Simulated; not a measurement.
Program: an electronic-structure code.

Input file:

```yaml
crystal:
  periodic: [false, false, false]
  atoms:
    - { symbol: Si, position_ang: [0.30912, 0.077924, 0.096154] }
    - { symbol: "N", position_ang: [0.926792, -0.291143, 1.677478] }
    - { symbol: H, position_ang: [0.283714, -0.61887, 2.390251] }
    - { symbol: H, position_ang: [1.623175, 0.321214, 2.089839] }
    - { symbol: H, position_ang: [1.476952, 0.317252, -0.807239] }
    - { symbol: H, position_ang: [-0.567987, 1.297205, -0.01158] }
    - { symbol: Si, position_ang: [-0.926926, -1.778006, -0.63538] }
    - { symbol: H, position_ang: [-1.955675, -2.137904, 0.392787] }
    - { symbol: H, position_ang: [-1.636614, -1.470646, -1.916605] }
    - { symbol: H, position_ang: [-0.04285, -2.965523, -0.847804] }
basis:
  gaussian: { orbitals: def2-SVP }
hamiltonian:
  xc: pbe0
neb:
  order_check: false
  images: 0
  f_tol: 0.03
  max_iterations: 8
  final_atoms:
    - { symbol: Si, position_ang: [0.28721394, 0.44281265, -0.58108338] }
    - { symbol: "N", position_ang: [1.04350712, -0.12771495, 1.25035841] }
    - { symbol: H, position_ang: [0.3578091, -0.57119448, 1.86650797] }
    - { symbol: H, position_ang: [1.41782022, 0.69084373, 1.73271789] }
    - { symbol: H, position_ang: [1.81820061, -0.78234343, 1.12758151] }
    - { symbol: H, position_ang: [-0.89927198, 1.08074396, 0.15337168] }
    - { symbol: Si, position_ang: [-0.91174754, -1.61774262, -0.75020077] }
    - { symbol: H, position_ang: [-1.44027386, -2.12056907, 0.5762937] }
    - { symbol: H, position_ang: [-2.09546959, -1.48644054, -1.66230374] }
    - { symbol: H, position_ang: [-0.08808704, -2.75689226, -1.28534227] }
  initial_path:
    images:
      - { positions_ang: [[0.30912, 0.077924, 0.096154], [0.926792, -0.291143, 1.677478], [0.283714, -0.61887, 2.390251], [1.623175, 0.321214, 2.089839], [1.476952, 0.317252, -0.807239], [-0.567987, 1.297205, -0.01158], [-0.926926, -1.778006, -0.63538], [-1.955675, -2.137904, 0.392787], [-1.636614, -1.470646, -1.916605], [-0.04285, -2.965523, -0.847804]] }
      - { positions_ang: [[0.23471758, 0.05736592, 0.06963303], [0.97812465, -0.21680411, 1.67577511], [0.27436359, -0.52579478, 2.34147368], [1.71907935, 0.30953774, 2.11888402], [1.51829476, 0.23294177, -0.53048187], [-0.59005361, 1.26994336, -0.13885613], [-0.95734136, -1.78688675, -0.66003704], [-1.89822133, -2.21896218, 0.39085247], [-1.73572805, -1.46071049, -1.87293347], [-0.05353459, -2.90912749, -0.96640879]] }
      - { positions_ang: [[0.16031517, 0.03680784, 0.04311205], [1.0294573, -0.14246522, 1.67407222], [0.26501317, -0.43271955, 2.29269636], [1.81498371, 0.29786149, 2.14792903], [1.55963752, 0.14863155, -0.25372475], [-0.61212021, 1.24268172, -0.26613227], [-0.98775672, -1.7957675, -0.68469407], [-1.84076765, -2.30002035, 0.38891795], [-1.83484211, -1.45077499, -1.82926193], [-0.06421917, -2.85273198, -1.08501359]] }
      - { positions_ang: [[0.08591275, 0.01624977, 0.01659108], [1.08078995, -0.06812633, 1.67236933], [0.25566276, -0.33964433, 2.24391903], [1.91088806, 0.28618523, 2.17697405], [1.60098029, 0.06432132, 0.02303238], [-0.63418682, 1.21542008, -0.3934084], [-1.01817208, -1.80464825, -0.70935111], [-1.78331398, -2.38107853, 0.38698342], [-1.93395616, -1.44083948, -1.7855904], [-0.07490376, -2.79633647, -1.20361838]] }
      - { positions_ang: [[0.01151033, -0.00430831, -0.0099299], [1.1321226, 0.00621256, 1.67066644], [0.24631234, -0.2465691, 2.19514171], [2.00679241, 0.27450898, 2.20601907], [1.64232305, -0.01998891, 0.2997895], [-0.65625342, 1.18815844, -0.52068454], [-1.04858744, -1.813529, -0.73400814], [-1.72586031, -2.46213671, 0.3850489], [-2.03307022, -1.43090398, -1.74191887], [-0.08558835, -2.73994096, -1.32222317]] }
      - { positions_ang: [[0.08043624, 0.10747193, -0.15271827], [1.10996873, -0.02726932, 1.56558943], [0.27418653, -0.32772545, 2.11298328], [1.85954936, 0.37859267, 2.08769378], [1.68629244, -0.21057754, 0.5067375], [-0.71700806, 1.16130482, -0.35217048], [-1.01437746, -1.76458241, -0.7380563], [-1.65446369, -2.3767448, 0.4328601], [-2.04867006, -1.44478812, -1.72201509], [-0.08621302, -2.74417879, -1.31300295]] }
      - { positions_ang: [[0.14936214, 0.21925217, -0.29550664], [1.08781486, -0.06075119, 1.46051243], [0.30206072, -0.40888179, 2.03082484], [1.71230632, 0.48267635, 1.96936848], [1.73026183, -0.40116617, 0.7136855], [-0.7777627, 1.1344512, -0.18365643], [-0.98016749, -1.71563581, -0.74210446], [-1.58306708, -2.29135289, 0.4806713], [-2.0642699, -1.45867226, -1.7021113], [-0.08683769, -2.74841661, -1.30378272]] }
      - { positions_ang: [[0.21828804, 0.33103241, -0.43829501], [1.06566099, -0.09423307, 1.35543542], [0.32993491, -0.49003814, 1.94866641], [1.56506327, 0.58676004, 1.85104319], [1.77423122, -0.5917548, 0.9206335], [-0.83851734, 1.10759758, -0.01514237], [-0.94595751, -1.66668921, -0.74615261], [-1.51167047, -2.20596098, 0.5284825], [-2.07986975, -1.4725564, -1.68220752], [-0.08746236, -2.75265444, -1.2945625]] }
      - { positions_ang: [[0.28721394, 0.44281265, -0.58108338], [1.04350712, -0.12771495, 1.25035841], [0.3578091, -0.57119448, 1.86650797], [1.41782022, 0.69084373, 1.73271789], [1.81820061, -0.78234343, 1.12758151], [-0.89927198, 1.08074396, 0.15337168], [-0.91174754, -1.61774262, -0.75020077], [-1.44027386, -2.12056907, 0.5762937], [-2.09546959, -1.48644054, -1.66230374], [-0.08808704, -2.75689226, -1.28534227]] }
```

Command:

```bash
$ dft run input.yaml --threads 2 --pin off --max-ram 3072MiB --backend cpu --events-out ev --progress --plain --runs-dir out
```

Problem. What happens when this is run?

Solution. The input was rejected before any iteration.

```
Error: 2 input errors — fix all and re-run
  1. invalid value for `neb.images`: must be ≥ 1; got 0
  2. invalid value for `neb.initial_path`: its number of entries is 9 where neb.images is 0 — a listed band holds both endpoints and every movable image in path order, neb.images + 2 = 2 entries, and is never re-spaced: set neb.images to 7, or list 2 entries
```

Timing: the PBE0/def2-SVP path search behind this (10 atoms in its input) lasted 0.03 s of wall time on 2 threads of Arm Neoverse V1. The host was shared, so the time is rough. The program was a development build.
